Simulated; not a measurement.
`C1=COCCC1` → `C=C=C(C)OC`  (isomerisation)

Isolated molecules relaxed with PBE0-D4/def2-TZVP; ΔE leaves out vibrations. CBS: MP2 limit from def2 TZ/QZ plus the TZ coupled-cluster correction, frozen cores. Functionals use def2-TZVPP. Each species was taken in one conformer, which may not be the lowest.

`C1=COCCC1`:

Cartesian coordinates in Å:
```
C 0.909 0.079 1.104
C -0.080 0.941 1.330
O -1.112 1.192 0.493
C -0.952 0.655 -0.813
C -0.431 -0.767 -0.783
C 0.934 -0.798 -0.108
H 1.688 -0.008 1.851
H -0.152 1.535 2.233
H -0.257 1.299 -1.369
H -1.934 0.720 -1.282
H -0.385 -1.160 -1.802
H -1.138 -1.388 -0.224
H 1.192 -1.824 0.176
H 1.715 -0.475 -0.807
```

`C=C=C(C)OC`:

```xyz
14

C    -0.957    0.332    2.575
C    -0.567    0.249    1.337
C    -0.233    0.192    0.074
C    -1.017   -0.578   -0.940
O     0.837    0.931   -0.366
C     1.767    0.237   -1.169
H    -1.616    1.129    2.911
H    -0.632   -0.385    3.324
H    -0.442   -1.412   -1.353
H    -1.918   -0.985   -0.484
H    -1.305    0.074   -1.771
H     2.584    0.932   -1.362
H     2.163   -0.643   -0.650
H     1.337   -0.074   -2.127
```

CCSD(T)/CBS gives +38.3 kcal/mol.

Question: Another level gave +37.9 kcal/mol. Which?
A. ωB97M-V/def2-TZVPP
B. PBE/def2-TZVPP
C. PBE0-D4/def2-TZVPP
D. HF/def2-TZVPP

Answer: A. ωB97M-V 37.9, PBE0-D4 39.9, HF/def2-TZVPP 36.2, PBE 35.0 kcal/mol.

Largest T1 diagnostic among the species: 0.012.

In def2-TZVPP, CCSD(T) changes the Hartree–Fock value by +1.7 kcal/mol (the triples alone add −0.4 kcal/mol) and MP2 changes it by +4.1 kcal/mol. The D4 term adds +1.6 kcal/mol with B3LYP and +0.7 kcal/mol with PBE0; it sums over pairs of atoms, weighted by their polarisabilities, and B3LYP, whose exchange is more repulsive, gets the larger term.

B3LYP here is the variant with VWN-RPA as its local correlation; programs differ in this.

CCSD(T)/CBS has its own doubt, a few kJ/mol and more with outer-core shells, so smaller differences from it don't rank the levels.

Wall times of runs on species here (14 atoms): PBE0-D4/def2-TZVPP single point (2 runs), 3.1 to 3.8 s each; B97M-V/def2-TZVPP single point, 10 s; wB97M-V/def2-TZVPP single point (2 runs), 10 to 12 s each; PBE0-D4/def2-TZVP relaxation (2 runs), 29 to 54 s each; PBE0-D4/def2-TZVP vibrational analysis, 3.4 min; CCSD(T)/def2-TZVPP single point (2 runs), 9.2 to 14 min each. They ran on 4 threads of Arm Neoverse V2 or Intel Xeon Platinum 8488C. The hosts were shared, and the program was a development build.
